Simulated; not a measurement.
Related cells compared by their volume per atom.

Cell A: Au (fcc, Fm-3m), 1 atom in the cell, k-point mesh 26×26×26 on the run's own vectors.
```xyz
1
Lattice="0.0000 2.0790 2.0790 2.0790 0.0000 2.0790 2.0790 2.0790 0.0000" Properties=species:S:1:pos:R:3 pbc="T T T"
Au     0.0000     0.0000     0.0000
```

Cell B: Au (diamond, Fd-3m), 2 atoms in the cell; this is a structure built by hand that this text hasn't matched to a measured one, k-point mesh 18×18×18 on the run's own vectors.
```
Au
1.0
    0.00000     3.08074     3.08074
    3.08074     0.00000     3.08074
    3.08074     3.08074     0.00000
Au
2
Direct
  0.50000   0.50000   0.50000
  0.75000   0.75000   0.75000
```

Computed with an electronic-structure code (plane waves, PAW), its PAW set soft_1. Each column's cells are at rest at that level. The structures are the rest points that the relaxations reached, not proven lowest. The meshes named are those of the closing points.

Values (Å³):

| cell | PBE | r2SCAN (own geometry) |
|---|---|---|
| A | 17.97 | 17.54 |
| B | 29.24 | 28.04 |

With PBE the value of B exceeds that of A by 11.27 Å³. With r2SCAN (own geometry) the value of B exceeds that of A by 10.5 Å³.

The program is a first-principles code.
